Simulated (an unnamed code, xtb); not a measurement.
## Ligand exchange: C3H6Cl2 + NaCl → C2H3Cl3 + CH3Na

Species: C3H6Cl2 (2,2-dichloropropane) `CC(C)(Cl)Cl`, singlet; NaCl, singlet; C2H3Cl3 (1,1,1-trichloroethane) `CC(Cl)(Cl)Cl`, singlet; CH3Na `[CH3][Na]`, singlet. The partners trade CH3 for Cl: C–CH3 and Na–Cl bonds give way to C–Cl and Na–CH3.

Shapes, held fixed at every level: PBE0-D4/def2-TZVP. Programs: unnamed code, xtb 6.7.1, xtb 6.7.1 later snapshot. The zero-point and thermal change to 298 K, harmonic and unscaled (PBE0-D4/def2-TZVP), is -13.1 kJ/mol.

(1) Estimate ΔH(298 K) of this reaction.

## Answers

(1) The highest level, CCSD(T)/def2-TZVPP, gives ΔH(298 K) = +317.1 kJ/mol; the levels span +312.9 to +383.5. The column of differences is taken from that level and isn't an error. No measured value is set beside it here. Correlated rows may include outer-core shells of Na, which these sets cover unevenly.

| level | kind | ΔH(298 K) (kJ/mol) | less CCSD(T)/def2-TZVPP |
| --- | --- | --- | --- |
| GFN1-xTB | semi-empirical | +370.8 | +53.7 |
| HF/def2-SVP | Hartree–Fock | +383.5 | +66.4 |
| HF/def2-TZVPP | Hartree–Fock | +367.4 | +50.3 |
| r2SCAN-D4/def2-TZVPP | meta-GGA | +320.2 | +3.1 |
| PBE0-D4/def2-TZVPP | global hybrid | +312.9 | -4.2 |
| wB97X-V/def2-TZVPP | range-separated hybrid | +324.6 | +7.5 |
| MP2/def2-SVP | perturbation theory | +335.8 | +18.7 |
| CCSD/def2-TZVPP | coupled cluster or CI | +326.0 | +8.9 |
| CCSD(T)/def2-TZVPP | coupled cluster or CI | +317.1 | 0.0 |

Cost: 38 timed runs behind this, on 1 to 4 threads of various AMD EPYC, Arm Neoverse and Intel Xeon processors (where recorded). Of these: PBE0-D4/def2-TZVP vibrational analysis in the unnamed code (4 runs, 2 to 11 atoms), 4.3 s to 2.9 min each on 2 to 4 threads. Each time covers all that its run computed. Some hosts were shared with other jobs. The unnamed code was a development build.
